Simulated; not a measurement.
Debugging vertical energies of changing the electron count of C5H6, SMILES C1C23CC12C3 (the Python package of the program (0.2.0)).

The script, `ip_c5h6.py`:
```python
'''Vertical ionisation energy of C5H6.'''

import dft as az


def energy_of(molecule, charge=0, unpaired=0):
    calc = (
        molecule.calculation()
        .functional('r2scan', dispersion='d3bj')
    )
    if charge:
        calc = calc.charge(charge)
    if unpaired:
        calc = calc.spin('collinear', total=unpaired)
    return calc.run(threads=1).report['free_energy_ev']

GEOMETRY = '''
C    -0.89320   -0.84340    0.34730
C     0.28970   -0.01300    0.71360
C     1.11820   -0.40800   -0.46150
C    -0.28970    0.01300   -0.71360
C    -0.22500    1.25140    0.11420
H    -1.86860   -0.58010    0.74810
H    -0.78180   -1.92270    0.28230
H     1.38870   -1.45280   -0.59040
H     1.92930    0.24210   -0.77890
H    -1.14750    1.68060    0.49660
H     0.47990    2.03290   -0.15770
'''


def main() -> None:
    system = az.Crystal.molecule()
    for line in GEOMETRY.strip().splitlines():
        symbol, *xyz = line.split()
        system = system.atom(symbol, [float(v) for v in xyz])

    # delta-SCF style differences, no relaxation
    parent = energy_of(system, 0, 0)
    cation = energy_of(system, 1, 1)
    print(f'E(N)   = {parent:.5f} eV')
    print(f'E(N-1) = {cation:.5f} eV  (1 unpaired)')
    print(f'vertical ionisation energy {cation - parent:.3f} eV')


if __name__ == '__main__':
    main()
```

```console
$ python ip_c5h6.py
Traceback (most recent call last):
  File "ip_c5h6.py", line 47, in <module>
    main()
    ~~~~^^
  File "ip_c5h6.py", line 39, in main
    parent = energy_of(system, 0, 0)
  File "ip_c5h6.py", line 15, in energy_of
    return calc.run(threads=1).report['free_energy_ev']
           ~~~~~~~~^^^^^^^^^^^
  ...
dft.RefusalError: crystal.periodic: [false, false, false] — plane waves serve no molecule in free space; run it in a periodic box (the manual's SCF settings, § Molecules in a box). Leave crystal.periodic out and type crystal.lattice, kpoints, scf.occupations.method, an open shell's moments and, for an ion, output.charged_corrections. Or set basis.gaussian
$ echo $?
1
```
(Library frames cut from the traceback.)

What is wrong, and how is it mended?

The fault: no basis is stated. The correction:

```diff
--- before
+++ after
@@ -8,2 +8,3 @@
         molecule.calculation()
+        .basis(gaussian='def2-SVPD')
         .functional('r2scan', dispersion='d3bj')
```

After the fix:

```console
$ python ip_c5h6.py
DeckWarning: the engine holds no damping parameters fitted to this dispersion correction and functional, so the run takes those fitted to r2scan beside the three-body term, which d3bj leaves out (hamiltonian.dispersion, under Limitations)
E(N)   = -5272.51187 eV
E(N-1) = -5262.88442 eV  (1 unpaired)
vertical ionisation energy 9.627 eV
```
(Warnings from the package without file and line.)

Caveats:
- Total energies depend on the basis set; only differences at equal settings carry meaning.
- The geometry is a force-field or estimated start, not a minimum of this method, and the basis set is short of its limit. All parts are taken at fixed geometry, without zero-point energy. At an unrelaxed start these energies can be a whole eV from those at the minimum, and a small affinity can change sign.
- A dispersion term here runs with damping parameters fitted for another variant or functional.
- It ran for 25 s on 1 thread of Arm Neoverse V1, with other jobs on the host, peak memory 0.31 GiB.
